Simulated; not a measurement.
Candidate structures of MoSe2, relaxed level by level: 2H MoSe2; MoSe2 (P-3m1, No. 164, 12 atoms in the cell; start mp-1027692; a measured phase of this formula has another space group; a slab of four layers with a vacuum gap, not a bulk crystal); MoSe2 (R3m, No. 160, 3 atoms in the cell; start mp-7581; a measured phase of this formula has another space group). Levels: LDA (plane waves, PAW), PBEsol (plane waves, PAW).

Q: Which structure has the lowest energy at each level, and how far above it lie the others?

A: Lowest: LDA, 2H MoSe2 (within 10 meV/atom of MoSe2 (R3m, No. 160, 3 atoms in the cell; start mp-7581; a measured phase of this formula has another space group), too close to call); PBEsol, 2H MoSe2 (within 10 meV/atom of MoSe2 (R3m, No. 160, 3 atoms in the cell; start mp-7581; a measured phase of this formula has another space group), too close to call). Energies above the lowest of these candidates, meV/atom:

| structure | LDA | PBEsol |
|---|---|---|
| 2H MoSe2 | 0 | 0 |
| MoSe2 (R3m, No. 160, 3 atoms in the cell; start mp-7581; a measured phase of this formula has another space group) | 2 | 2 |
| MoSe2 (P-3m1, No. 164, 12 atoms in the cell; start mp-1027692; a measured phase of this formula has another space group) | 10 | 4 |

The 2H cell was built from the 2H prototype. The R3m cell is the 3R stacking of the same trigonal-prismatic layers, which is a known polytype too. The P-3m1 cell holds four layers and then a vacuum gap, so its energy includes the cost of two free surfaces and doesn't rank a bulk stacking.

Static-lattice energies; unlike cells have unlike k meshes, which leaves some meV/atom of uncertainty, and other structures than these can lie lower.

Note: LDA has no dispersion term either, though it tends to give short spacings of layers, chains or molecules. Note: the cell comes from a level without a dispersion term, which matters for the spacing of layers, chains or molecules. Note: the relaxation could not lower the start's symmetry, so the cell can be a saddle point above a distorted one.

A start named mp-… is a Materials Project structure, which need not be a measured phase.
